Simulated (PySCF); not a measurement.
Species: C₃H₄FNO.
Geometry (GFN2-xTB, Å), atoms numbered from 1 in this order:
```
atom  x, y, z in Å
N1     2.371    0.888    0.777
C2     1.641    0.131    0.331
C3     0.679   -0.798   -0.233
O4    -0.384   -0.137   -0.910
C5    -1.214    0.595   -0.103
F6    -1.937   -0.229    0.730
H7     0.291   -1.441    0.570
H8     1.171   -1.417   -0.989
H9    -0.680    1.300    0.556
H10   -1.928    1.112   -0.751
```

Method used: CAM-B3LYP/def2-SVPD in PySCF (dipole) on a GFN2-xTB geometry, gas phase.

Masses are those of the commonest isotopes; rigid-rotor values at the optimised geometry. The values belong to one conformer with, in the numbering `[N:1]#[C:2][CH2:3][O:4][CH2:5][F:6]`, C2–C3–O4–C5 -67°, C3–O4–C5–F6 -68°.

(1) Give the principal moments of inertia and the rotational constants in GHz.

(2) Classify the top.

(3) What does the inertial defect say?

(4) Give the other two planar moments, Paa and Pbb, and the rms extents of the mass along the axes.

(5) List the rotational levels J(Ka,Kc) to J = 2 (K).

(6) Predict some low-J microwave lines.

(7) Estimate the classical rotational partition function at 10 K, 25 K and 298.15 K.

Results:

(1) Ia = 63.22, Ib = 238.63, Ic = 257.85 u·Å²; 505379 MHz·u·Å²/I gives 7993, 2118 and 1960 MHz, that is A = 7.9934, B = 2.1179, C = 1.9600 GHz.

(2) A near-prolate asymmetric top. Ray's parameter κ = (2B − A − C)/(A − C) = -0.948; −1 is the prolate and +1 the oblate limit.

(3) Not planar: Δ = Ic − Ia − Ib = -44.01 u·Å². For a rigid frame Δ = −2 Σ m c², so Σ m c² = 22.00 u·Å² lies off the ab plane: 5.33 from hydrogen and 16.67 from heavier atoms. The atom farthest from that plane is 1.49 Å away.

(4) Paa = Σ m a² = (Ib + Ic − Ia)/2 = 216.62 and Pbb = Σ m b² = (Ia + Ic − Ib)/2 = 41.22 u·Å². With the mass M = 89.03 u, the rms extents √(P/M) along a, b and c are 1.56, 0.68, 0.50 Å.

(5) Above 0(0,0), as E/k:
J = 1: 1(0,1) 0.196, 1(1,1) 0.478, 1(1,0) 0.485
J = 2: 2(0,2) 0.587, 2(1,2) 0.862, 2(1,1) 0.884, 2(2,1) 1.730, 2(2,0) 1.730
Those of J = 1 are B + C, A + C and A + B.

(6) The dipole components are |μa| = 1.25 D, |μb| = 1.52 D, |μc| = 0.30 D. Intensities carry the squares of the components, which stand as 0.68 : 1.00 : 0.04 (a : b : c). Some lines, for components of 0.1 D or more:

| type | branch | J(Ka,Kc) | MHz | lower level (cm⁻¹) |
| --- | --- | --- | --- | --- |
| a | Q | 2(1,1) ← 2(1,2) | 474 | 0.599 |
| b | R | 2(0,2) ← 1(1,1) | 2277 | 0.332 |
| c | Q | 1(1,1) ← 1(0,1) | 5875 | 0.136 |
| b | Q | 1(1,0) ← 1(0,1) | 6033 | 0.136 |
| b | Q | 2(1,1) ← 2(0,2) | 6194 | 0.408 |
| a | R | 2(1,1) ← 1(1,0) | 8314 | 0.337 |
| c | R | 1(1,0) ← 0(0,0) | 10111 | 0.000 |
| b | R | 2(1,2) ← 1(0,1) | 13873 | 0.136 |
| c | R | 2(1,1) ← 1(0,1) | 14347 | 0.136 |
| c | Q | 2(2,1) ← 2(1,1) | 17626 | 0.615 |
| c | R | 2(2,1) ← 1(1,1) | 26098 | 0.332 |
| b | R | 2(2,0) ← 1(1,1) | 26101 | 0.332 |

(7) Point group C1, symmetry number σ = 1; q = (√π/σ)·√((kT/h)³/(ABC)), k/h = 20836.6 MHz/K: 925 at 10 K, 3660 at 25 K, 151000 at 298.15 K.

Whether it is a minimum is left open (no frequencies). These are rigid-rotor constants of the computed structure; measured ground-state constants (B0) also hold zero-point vibration. Quadrupole hyperfine structure (14N) is left out.

Run time: the TDDFT CAM-B3LYP/def2-SVPD run behind this (10 atoms in its input) took 21 s of wall time on one thread of Arm Neoverse V1, with a peak memory of 0.68 GiB. The host was shared with other jobs, which can slow a run.
